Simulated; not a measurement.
Stretching the C1–H3 bond in C2H4 (SMILES C=C) (multiplicity 1 held, fragments rigid). Energies count from the point at 1.083 Å.
Geometry at that point (charge 0, multiplicity 1):
```xyz
6

C     -0.6620    -0.0050    -0.0185
C      0.6620     0.0050     0.0185
H     -1.2392     0.9118    -0.0078
H     -1.2238    -0.9303    -0.0610
H      1.2392    -0.9118     0.0078
H      1.2238     0.9303     0.0610
```

R- and RO- levels are restricted; in cc, def2 and unpolarised 6-31G sets they are followed outwards from rest. U- levels take the lowest unrestricted solution at each point, which mixes spins at long bonds. Active spaces are followed from a long bond inwards. Levels need not reach the same state.

Cores are frozen in the correlated methods.

The values were computed with an electronic-structure code (Gaussian orbitals).

Energies in kcal/mol.

```
R (Å)  R-HF/cc-pVDZ  U-CCSD/cc-pVDZ  CASSCF(2,2)/cc-pVDZ  SC-NEVPT2 on CASSCF(2,2)/cc-pVDZ  FIC-MRCISD+Q on CASSCF(2,2)/cc-pVDZ
-----  ------------  --------------  -------------------  --------------------------------  -----------------------------------
0.867          32.3            34.7                 35.5                              35.4                                 34.9
0.975           6.5             7.7                  8.1                               8.1                                  7.8
1.083           0.0             0.0                  0.0                               0.0                                  0.0
1.192           4.2             3.0                  2.4                               2.6                                  2.9
1.300          14.1            11.5                 10.2                              10.7                                 11.3
1.463          33.7            28.8                 26.1                              27.4                                 28.3
1.625          54.9            47.5                 42.9                              45.0                                 46.1
1.896          88.3            76.2                 67.2                              70.8                                 72.1
2.167         117.0            96.9                 84.5                              89.6                                 90.7
2.492         145.1           109.2                 96.7                             103.2                                103.9
2.925         173.6           113.6                103.6                             111.0                                111.5
3.467         198.8           114.6                105.9                             113.8                                114.2
```

Doubts at one or more of the structures used: a restricted determinant that unrestricted orbitals would lower (R-HF/cc-pVDZ); a spin-contaminated determinant (U-CCSD/cc-pVDZ); T1 above 0.05 (U-CCSD/cc-pVDZ); the program's own flag: large difference (U-CCSD/cc-pVDZ).

The program is a first-principles code.
